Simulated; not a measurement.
## CAs⁺, quintet in cc-pVTZ: errors against UCCSDT(Q)

Geometry: that of the CAs⁺, triplet, kept fixed.

```xyz
2

C     0.0000    0.0000    0.0000
As    0.0000    0.0000    1.7375
```

Basis cc-pVTZ. Correlated methods freeze the noble-gas cores and the filled d shells of p-block atoms, which leaves 8 electrons in 58 orbitals. Prefix R: restricted or restricted open-shell reference; prefix U: unrestricted. Active spaces: valence = (8e, 8o) chosen from the atoms' valence shells. No spin–orbit coupling is included, and no scalar relativity.

Full CI isn't at hand for all of this; UCCSDT(Q) serves as the reference, and is uncertain by about the last step of the cluster series. The frozen core follows each run's orbitals, which can shift R against U totals by a few meV for light atoms and by up to 0.1 eV past Ca.

The UHF ⟨S²⟩ is 6.013, the T1 diagnostic (RCCSD) is 0.0373 and the largest doubles amplitude (RCCSD) is 0.087. The T1 diagnostic (UCCSD) is 0.0390.

Problem. From what is known of these methods and the diagnostics, rank them by the size of their error in total energy against UCCSDT(Q) in cc-pVTZ, smallest first (an estimate: the text doesn't fix the numbers).
A. UCCSD(T)
B. UCCSD
C. UHF
D. UMP2
E. UCCSDT

Solution. E (1.0 kJ/mol), A (5.2 kJ/mol), B (24.9 kJ/mol), D (105.2 kJ/mol), C (478.1 kJ/mol).

All errors are against UCCSDT(Q) in cc-pVTZ. Within each family the higher level lies nearer, as is usual though not guaranteed.

Natural occupations of CASSCF (valence space) about the gap: 1.984 1.946 1.008 1.002 0.999 0.985 0.049 0.027; effectively unpaired electrons, Σ n²(2−n)², 4.02.

Cost: 57 timed runs behind this (inputs of 2 atoms) needed 3.7 s to 6.9 min of wall time each (median 16 s), on one thread of AMD EPYC. Among them: CCSD(T)/cc-pVTZ (6 runs), 10 s to 2.4 min each; CCSDT(Q)/cc-pVTZ (6 runs), 90 s to 6.9 min each. Launch command: `dft run in.yaml --threads 1 --pin off --events-out ev --progress --plain --max-ram 2393MiB`. Each time covers all that its run computed. The hosts were shared, so the times are rough. The program was a development build.
